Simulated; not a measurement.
Worked example: C4H9F + C3H7N → C4H11N + C3H5F

Species: C4H9F (1-fluorobutane) `CCCCF`, singlet; C3H7N (allylamine) `C=CCN`, singlet; C4H11N (butylamine) `CCCCN`, singlet; C3H5F (allyl fluoride) `C=CCF`, singlet. The partners trade F for NH2; both sit on C, so the bond types are kept.

Shapes, held fixed at every level: PBE0-D4/def2-TZVP. Flexible molecules stand in one conformer, not always the lowest. Programs: an electronic-structure code. Electronic energies: no zero-point or thermal term.

At CCSD(T)/CBS estimate; 1 Eh = 2625.50 kJ/mol:

```
species  energy (Eh)
  C4H9F  -257.423268
  C3H7N  -173.039814
 C4H11N  -213.537667
  C3H5F  -216.924395
```

Question: Work out ΔE of the reaction at this level.

Answer: 
1. Products less reactants: (-213.537667) + (-216.924395) − [(-257.423268) + (-173.039814)] = 0.001020 Eh = +2.7 kJ/mol.

Other levels give +1.6 (MP2/def2-TZVPP) to +7.1 kJ/mol (HF/def2-TZVPP). No measured value is set beside it here. The CBS estimate extrapolates MP2 from def2-TZVPP and def2-QZVPP and adds CCSD(T) − MP2 in the triple-zeta set, cores frozen. That is about zero within the method's error.

Run times: 19 of the runs behind this (inputs of 9 to 16 atoms) needed 2.6 s to 5.5 min of wall time each (median 7 s), on 1 to 4 threads of various AMD EPYC, Arm Neoverse and Intel Xeon processors (where recorded). Some hosts were shared, and the program was a development build.
